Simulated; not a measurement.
**SrB₃: from a trial structure to a relaxed crystal**

The calculation used an electronic-structure code, DFT PBE, scalar-relativistic, plane waves, PAW. Cutoff 420 eV, Γ-centred k mesh, Gaussian smearing, no spin polarisation in the final step.

This is the end of a relaxation of cell and atoms.

```
CELL_PARAMETERS angstrom
4.75389 0.00000 0.00000
-2.37694 4.11699 0.00000
0.00000 0.00000 7.30648
ATOMIC_POSITIONS crystal
Sr 0.33333 0.66667 0.25000
Sr 0.66667 0.33333 0.75000
B 0.00000 0.00000 0.25000
B 0.00000 0.00000 0.75000
B 0.33333 0.66667 0.64139
B 0.66667 0.33333 0.14139
B 0.33333 0.66667 0.85861
B 0.66667 0.33333 0.35861
```

The zero of energy is the elements' standard structures at the same level; no fitted shifts are applied.

Q: What space group does it have?

A: P6_3/mmc (No. 194). Conventional cell: a = 4.754 Å, c = 7.306 Å. Sr is coordinated by 11 B at 2.74–2.86 Å; B on Wyckoff site b (2 atoms of the primitive cell) is coordinated by 3 Sr at 2.74 Å and 6 B at 2.86 Å; B on Wyckoff site f (4 atoms of the primitive cell) is coordinated by 1 B at 1.59 Å.

Q: What is its formation energy per atom?

A: 1.80 eV/atom.

Q: Is it a metal?

A: Yes, bands cross the Fermi level on the 12×12×6 mesh.

The final run used a 12×12×6 mesh on its 8-atom cell and 0.10 eV smearing. For metals, differences of a few meV/atom aren't resolved. The cell came from a trial start, so SrB₃ may not exist in this structure.

Cost: 4 runs of about 2.4 core-minutes in all, on Arm Neoverse V1 (shared hosts).